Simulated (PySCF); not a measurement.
Compound: 2-fluoropropene, C3H5F.
Numbering: `[CH2:1]=[C:2]([CH3:3])[F:4]`

Level of theory: PySCF 2.14.0, delta-SCF UKS SCAN, pcX-2 on the ionised atom, pcseg-1 elsewhere, spin-free X2C. Each binding energy is the total energy of the core-ionised species, with the hole localised on one atom, minus that of the ground state; both are solved self-consistently, so orbital relaxation is included.

Some binding energies are withheld.

| atom(s) | bonded to | level | binding energy (eV) |
| --- | --- | --- | --- |
| C1 | C (double bond) and 2 H | C 1s | 290.30 |
| C2 | F, C (double bond) and C | C 1s | 293.07 |
| C3 | C and 3 H | C 1s | ? |
| F4 | C | F 1s | ? |

What is the C 1s binding energy of C3?

291.41 eV (allylic carbon). The nearest listed C 1s value is that of C1; the shift against it is +1.11 eV.

Fill in F 1s for F4.

692.95 eV (vinyl fluorine).

The listed C 1s values span 2.77 eV, from C1 (bonded to C (double bond) and 2 H) to C2 (bonded to F, C (double bond) and C).

Which photon energy gives electrons from C 1s of C2 a kinetic energy of 100 eV, and what is their de Broglie wavelength?

hν = 293.07 + 100 = 393.07 eV, recoil neglected; λ = 12.264 Å/√(E/eV) = 1.23 Å.

Geometry: PBE0-D3(BJ)/def2-SVP; no solvent, vibrations or thermal averaging.

Run time: the PySCF run behind this (9 atoms in its input) took 14 s of wall time on one thread of Arm Neoverse V1, with a peak memory of 0.37 GiB. The host was shared, so the time is rough.
